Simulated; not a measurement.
System: phosphorus atom, P, charge 0, multiplicity 4.

Basis-set convergence of Hartree-Fock and MP2 correlation energies (hartree) with the program. Correlated levels leave the core frozen unless marked. UHF or UKS for open shells. No spin-orbit coupling. Non-relativistic.

| basis | functions | E(HF) | E(corr, MP2) |
|---|---|---|---|
| cc-pV(D+d)Z | 23 | -340.70905 | -0.06452 |
| cc-pV(T+d)Z | 39 | -340.71631 | -0.08343 |
| cc-pV(Q+d)Z | 64 | -340.71872 | -0.08911 |
| cc-pV(5+d)Z | 100 | -340.71915 | -0.09178 |

Extrapolating the two largest sets (X = 4 and 5) as X^-3: E(corr) = (125·(-0.09178) - 64·(-0.08911))/61 = -0.0946 Eh, an estimate of the basis-set limit. The largest set recovers 97.0 % of it, the smallest 68.2 %.
